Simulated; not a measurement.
Consider the isomerisation: `CCNCO` → `CC(O)CN`.

Program: an electronic-structure code. Geometries: PBE0-D4/def2-TZVP. ΔE: electronic, gas phase. CCSD(T)/CBS is the MP2 limit (def2-TZVPP, def2-QZVPP) plus CCSD(T) − MP2 in def2-TZVPP, frozen cores. Functionals use def2-TZVPP. B3LYP here is the variant with VWN-RPA as its local correlation; programs differ in this. HSE06 is defined as in plane-wave codes. One conformer a species, not always the lowest.

```
             level  ΔE (kJ/mol)  difference from CCSD(T)/CBS
       LDA (SPW92)        -36.9                         -1.4
            PBE-D4        -31.2                          4.3
         revPBE-D4        -30.3                          5.2
           BLYP-D4        -28.6                          6.9
         r2SCAN-D4        -33.3                          2.2
            B97M-V        -34.3                          1.2
           PBE0-D4        -32.3                          3.2
          B3LYP-D4        -29.7                          5.8
        r2SCANh-D4        -33.5                          2.0
        r2SCAN0-D4        -33.7                          1.8
          HSE06-D4        -32.1                          3.4
      CAM-B3LYP-D4        -31.3                          4.2
           ωB97X-V        -32.0                          3.5
           ωB97M-V        -34.1                          1.4
          PBE-QIDH        -34.2                          1.3
               PBE        -30.3                          5.2
            revPBE        -27.4                          8.1
              BLYP        -26.5                          9.0
            r2SCAN        -33.2                          2.3
              PBE0        -31.6                          3.9
             B3LYP        -28.3                          7.2
           r2SCANh        -33.3                          2.2
           r2SCAN0        -33.5                          2.0
             HSE06        -31.4                          4.1
             BHLYP        -29.5                          6.0
         CAM-B3LYP        -30.7                          4.8
RPA@PBE/def2-TZVPP        -31.4                          4.1
       HF/def2-SVP        -23.3                         12.2
     CCSD/def2-SVP        -30.8                          4.7
  CCSD(T)/def2-SVP        -31.4                          4.1
    MP2/def2-TZVPP        -36.1                         -0.6
SCS-MP2/def2-TZVPP        -32.8                          2.7
   CCSD/def2-TZVPP        -33.0                          2.5
CCSD(T)/def2-TZVPP        -33.9                          1.6
     HF/def2-QZVPP        -25.1                         10.4
    MP2/def2-QZVPP        -36.9                         -1.4
SCS-MP2/def2-QZVPP        -33.7                          1.8
      HF/CBS(def2)        -25.0                         10.5
     MP2/CBS(def2)        -37.7                         -2.2
    CCSD/CBS(def2)        -34.6                          0.9
       CCSD(T)/CBS        -35.5                            0
```

Largest T1 diagnostic among the species: 0.010.

In def2-TZVPP, CCSD(T) changes the Hartree–Fock value by −8.6 kJ/mol (the triples alone add −0.9 kJ/mol) and MP2 changes it by −10.8 kJ/mol. At CCSD(T), def2-SVP lies +4.0 kJ/mol from the extrapolated value and def2-TZVPP +1.6 kJ/mol. Leaving LDA and LC-ωPBE aside and taking each functional with its dispersion term where it has one, the values spread over 5.7 kJ/mol, from B97M-V to BLYP-D4. LDA lies −6.6 kJ/mol from PBE without D4.

CCSD(T)/CBS has its own doubt, a few kJ/mol and more with outer-core shells, so smaller differences from it don't rank the levels.

Wall times of runs on species here (14 atoms): revPBE-D4/def2-TZVPP single point (2 runs), 1.1 to 2.1 s each; PBE-D4/def2-TZVPP single point (2 runs), 1.4 to 2.7 s each; r2SCAN0-D4/def2-TZVPP single point (2 runs), 2 to 4.9 s each; wB97X-V/def2-TZVPP single point (2 runs), 3.4 to 7.5 s each; PBE0-D4/def2-TZVP relaxation (2 runs), 12 to 22 s each; CCSD(T)/def2-TZVPP single point (2 runs), 88 s to 4.4 min each. They ran on 4 threads of AMD EPYC 9R45 or Arm Neoverse V2. The hosts were shared, and the program was a development build.
